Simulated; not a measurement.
Candidate structures of AlN, relaxed level by level: AlN (model structure, started from the BN type, Pm-3n, No. 223, 12 atoms in the cell); AlN (model structure, started from the CsCl type, Pm-3m, No. 221, 2 atoms in the cell); AlN (model structure, started from the GeS type, Fm-3m, No. 225, 8 atoms in the cell; like a known high-pressure phase); wurtzite AlN; zinc-blende AlN (metastable phase). Levels: LDA (plane waves, PAW), PBE (PAW), PBEsol (PAW), PBE-D3(BJ) (PAW), r²SCAN+rVV10 (plane waves, PAW).

**Question.** Which structure has the lowest energy at each level, and how far above it lie the others?

**Answer.** Lowest: LDA, wurtzite AlN; PBE, wurtzite AlN; PBEsol, wurtzite AlN; PBE-D3(BJ), wurtzite AlN; r²SCAN+rVV10, wurtzite AlN. Energies above the lowest of these candidates, meV/atom:

```tsv
structure	LDA	PBE	PBEsol	PBE-D3(BJ)	r²SCAN+rVV10
wurtzite AlN	0	0	0	0	0
zinc-blende AlN (metastable phase)	23	21	22	22	24
AlN (model structure, started from the GeS type, Fm-3m, No. 225, 8 atoms in the cell; like a known high-pressure phase)	98	169	103	98	147
AlN (model structure, started from the BN type, Pm-3n, No. 223, 12 atoms in the cell)	151	113	141	165	153
AlN (model structure, started from the CsCl type, Pm-3m, No. 221, 2 atoms in the cell)	1706	1724	1659	1672	1883
```

All these levels agree on the lowest structure.

The candidate started from the orthorhombic GeS type relaxed to the cubic rock-salt structure (Fm-3m), so its row gives the energy of rock-salt AlN.

Static-lattice energies; unlike cells have unlike k meshes, which leaves some meV/atom of uncertainty, and other structures than these can lie lower.

A model structure was made by putting elements into a prototype or built by hand; it is no filed structure, need not be a known phase, and can be a saddle point held by its symmetry.
